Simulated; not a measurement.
Species: trifluoromethane, CHF3, net charge 0, singlet state. SMILES: FC(F)F
Geometry: optimised at B3LYP-D3(BJ)/def2-TZVP.

CCSD(T) with the program in growing basis sets, 26 correlated electrons. Correlated levels leave the core frozen unless marked. Open shells are spin-unrestricted. No spin-orbit coupling. Non-relativistic. Costs are ratios of core time to the smallest set, on shared machines of one kind, and rough; they hold the program's checks for lower states.

| basis | functions | cost over smallest | E(corr) (Eh) | electronic atomisation energy (kcal/mol) |
|---|---|---|---|---|
| aug-cc-pVDZ | 101 | 1× | -0.7789 | 425.9 |
| aug-cc-pVTZ | 207 | 7× | ? | ? |

**Question.** What does the step to aug-cc-pVTZ buy, and how does its cost grow by formal scaling?

**Answer.** Formally CCSD grows as o²v⁴ and (T) as o³v⁴; with o = 13 and v going from 84 to 190 both grow 26-fold in the last step, while integrals and the mean field grow more slowly. That step adds 191.9 mEh of correlation energy and 23.4 kcal/mol to the atomisation energy. Row: E(corr) (Eh) -0.9707, electronic atomisation energy (kcal/mol) 449.3.
